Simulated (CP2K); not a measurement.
**C3H5F (allyl fluoride): AM1**

Aim: the energy change on altering one bond length of C3H5F (allyl fluoride) at AM1, from 2 runs. 

The calculation is run with CP2K 2026.2.

3 further runs of the same task are left out: 3 set aside as unsound or not needed.

## (1) The structure to begin with

The species is C3H5F (9 atoms), meant as a singlet with charge 0. SMILES: `C=CCF`. The coordinates come from a GFN2-xTB relaxation. This is one conformer, not always the lowest.

Bond lengths: C1–C2 1.319 Å, C2–C3 1.496 Å, C3–F4 1.371 Å, C1–H5 1.076 Å, C1–H6 1.077 Å, C2–H7 1.081 Å, C3–H8 1.098 Å, C3–H9 1.098 Å. Some angles: C1–C2–C3 124.7°, C2–C3–F4 112.4°, C1–C2–H7 122.0°, C3–C2–H7 113.4°, C2–C1–H5 121.8°, C2–C1–H6 121.3°, C2–C3–H8 110.8°, C2–C3–H9 110.8°, F4–C3–H8 106.7°, F4–C3–H9 106.8°.

## (2) A single-point energy at AM1

The input, molecule.xyz:

```xyz
9

C     -0.022210     1.328690     0.380770
C      0.474350     0.263660    -0.217720
C     -0.157270    -1.092240    -0.203650
F     -1.339900    -1.110990     0.490230
H      0.471040     2.283630     0.339850
H     -0.945570     1.281100     0.932140
H      1.400460     0.299250    -0.774520
H     -0.384430    -1.427960    -1.223930
H      0.503540    -1.825150     0.276830
```

The input, run.inp:

```
&GLOBAL
  PROJECT_NAME run
  RUN_TYPE ENERGY
  PRINT_LEVEL MEDIUM
&END GLOBAL
&FORCE_EVAL
  METHOD QS
  &DFT
    &QS
      METHOD AM1
      EPS_DEFAULT 1.0E-10
      &SE
        &COULOMB
          CUTOFF [angstrom] 50
          RC_RANGE [angstrom] 0
        &END COULOMB
        &EXCHANGE
          CUTOFF [angstrom] 50
          RC_RANGE [angstrom] 0
        &END EXCHANGE
      &END SE
    &END QS
    &POISSON
      PERIODIC NONE
      POISSON_SOLVER ANALYTIC
    &END POISSON
    &SCF
      SCF_GUESS ATOMIC
      EPS_SCF 1.0E-06
      MAX_SCF 80
      ADDED_MOS 8
      &DIAGONALIZATION
        ALGORITHM STANDARD
      &END DIAGONALIZATION
      &MIXING
        METHOD DIRECT_P_MIXING
        ALPHA 0.4
      &END MIXING
    &END SCF
    &PRINT
      &MOMENTS
        PERIODIC F
        REFERENCE COM
        MAX_MOMENT 1
      &END MOMENTS
      &MO ON
        ENERGIES T
        OCCUPATION_NUMBERS T
        NDIGITS 6
        &EACH
          QS_SCF 0
        &END EACH
        ADD_LAST NUMERIC
      &END MO
      &HIRSHFELD OFF
      &END HIRSHFELD
    &END PRINT
  &END DFT
  &SUBSYS
    &CELL
      ABC 12.7 14.1 12.2
      PERIODIC NONE
    &END CELL
    &TOPOLOGY
      COORD_FILE_NAME molecule.xyz
      COORD_FILE_FORMAT XYZ
      &CENTER_COORDINATES
      &END CENTER_COORDINATES
    &END TOPOLOGY
  &END SUBSYS
&END FORCE_EVAL
```

Started as:

```bash
$ OMP_NUM_THREADS=1 cp2k.psmp run.inp > run.out
```

Log:

```text
CP2K| version string:                                       CP2K version 2026.2
[...]
 GLOBAL| Method name                                                        CP2K
[...]
 GLOBAL| Run type                                                         ENERGY
[...]
                             - Atoms:                                          9
[...]
                             - Spherical basis functions:                     21
[...]
 Number of electrons:                                                         24
[...]
     1 P_Mix/Diag. 0.40E+00    0.0     0.72605728       -28.1915396133 -2.82E+01
[...]
    15 DIIS/Diag.  0.24E-06    0.0     0.00000083       -34.4614309142 -4.30E-11
  *** SCF run converged in    15 steps ***
  Core-core repulsion energy [eV]:                           1533.69018446132941
  Core Hamiltonian energy [eV]:                             -1506.42265317720444
  Two-electron integral energy [eV]:                        -1930.02151227173931
  Electronic energy [eV]:                                   -2471.43340931307375
  Total energy [eV]:                                         -937.74322485174469
  Atomic reference energy [eV]:                               936.06750332355830
  Heat of formation [kcal/mol]:                               -38.64305951536699
[...]
 SE_DIPOLE| Moment [Debye]         -1.30932385      -0.14127733       0.73361836
 SE_DIPOLE| Derivative [a.u.]       0.00000000       0.00000000       0.00000000
 ENERGY| Total FORCE_EVAL ( QS ) energy [hartree]            -34.461430914172539
[...]
```

It took 0.28 s on 1 thread of Arm Neoverse V1, shared host.

## (3) The distorted shape

The input, molecule.xyz:

```xyz
9

C     -0.253471     1.585184     0.212618
C      0.243089     0.520154    -0.385872
C     -0.388531    -0.835746    -0.371802
F     -1.571161    -0.854496     0.322078
H      0.239779     2.540124     0.171698
H     -1.176831     1.537594     0.763988
H      1.169199     0.555744    -0.942672
H     -0.615691    -1.171466    -1.392082
H      0.503540    -1.825150     0.276830
```

The input, calc.inp:

```
&GLOBAL
   PROJECT calc
   RUN_TYPE ENERGY
   PRINT_LEVEL MEDIUM
&END GLOBAL

&FORCE_EVAL
   METHOD Quickstep
   &DFT
      &QS
         METHOD AM1
         EPS_DEFAULT 1.0E-10
         &SE
            &COULOMB
               CUTOFF [angstrom] 50
               RC_RANGE [angstrom] 0
            &END COULOMB
            &EXCHANGE
               CUTOFF [angstrom] 50
               RC_RANGE [angstrom] 0
            &END EXCHANGE
         &END SE
      &END QS
      &POISSON
         PERIODIC NONE
         POISSON_SOLVER ANALYTIC
      &END POISSON
      &SCF
         SCF_GUESS ATOMIC
         EPS_SCF 1.0E-06
         MAX_SCF 80
         ADDED_MOS 8
         &DIAGONALIZATION
            ALGORITHM STANDARD
         &END DIAGONALIZATION
         &MIXING
            METHOD DIRECT_P_MIXING
            ALPHA 0.4
         &END MIXING
      &END SCF
      &PRINT
         &MOMENTS
            PERIODIC F
            REFERENCE COM
            MAX_MOMENT 1
         &END MOMENTS
         &MO ON
            ENERGIES T
            OCCUPATION_NUMBERS T
            NDIGITS 6
            &EACH
               QS_SCF 0
            &END EACH
            ADD_LAST NUMERIC
         &END MO
         &HIRSHFELD OFF
         &END HIRSHFELD
      &END PRINT
   &END DFT
   &SUBSYS
      &CELL
         ABC 12.7 14.4 12.2
         PERIODIC NONE
      &END CELL
      &TOPOLOGY
         COORD_FILE_NAME molecule.xyz
         COORD_FILE_FORMAT XYZ
         &CENTER_COORDINATES
         &END CENTER_COORDINATES
      &END TOPOLOGY
   &END SUBSYS
&END FORCE_EVAL
```

Started as:

```bash
$ OMP_NUM_THREADS=1 cp2k.psmp -i calc.inp -o calc.out
```

Log:

```text
CP2K| version string:                                       CP2K version 2026.2
[...]
 GLOBAL| Method name                                                        CP2K
[...]
 GLOBAL| Run type                                                         ENERGY
[...]
                             - Atoms:                                          9
[...]
                             - Spherical basis functions:                     21
[...]
 Number of electrons:                                                         24
[...]
     1 P_Mix/Diag. 0.40E+00    0.0     0.70418945       -28.2990866690 -2.83E+01
[...]
    15 DIIS/Diag.  0.21E-06    0.0     0.00000066       -34.4177869989 -4.12E-11
  *** SCF run converged in    15 steps ***
  Core-core repulsion energy [eV]:                           1514.93332335601849
  Core Hamiltonian energy [eV]:                             -1503.17941999027789
  Two-electron integral energy [eV]:                        -1896.61903377454087
  Electronic energy [eV]:                                   -2451.48893687754799
  Total energy [eV]:                                         -936.55561352152972
  Atomic reference energy [eV]:                               936.06750332355830
  Heat of formation [kcal/mol]:                               -11.25608945937512
[...]
 SE_DIPOLE| Moment [Debye]         -1.30010527      -0.12160668       0.71845206
 SE_DIPOLE| Derivative [a.u.]       0.00000000       0.00000000       0.00000000
 ENERGY| Total FORCE_EVAL ( QS ) energy [hartree]            -34.417786998946639
[...]
```

It took 0.26 s on 1 thread of Arm Neoverse V1, shared host.

## (4) Results

Level: AM1.

| quantity | value |
| --- | --- |
| first shape: total energy | -34.46143 Eh |
| first shape: dipole moment | 1.51 D |
| first shape: HOMO energy | -10.40 eV |
| first shape: LUMO energy | 1.08 eV |
| first shape: HOMO–LUMO gap | 11.48 eV |
| first shape: heat of formation | -38.6 kcal/mol |
| distorted shape: total energy | -34.41779 Eh |
| distorted shape: dipole moment | 1.49 D |
| distorted shape: HOMO energy | -10.12 eV |
| distorted shape: LUMO energy | 0.91 eV |
| distorted shape: HOMO–LUMO gap | 11.03 eV |
| distorted shape: heat of formation | -11.3 kcal/mol |
| energy change with the C3–H9 bond stretched from 1.098 to 1.482 Å | 1.188 eV |

In words: With the C3–H9 bond stretched from 1.098 to 1.482 Å the energy rises by 1.19 eV (27 kcal/mol). The first shape isn't relaxed at this level, so the change isn't measured from a minimum.
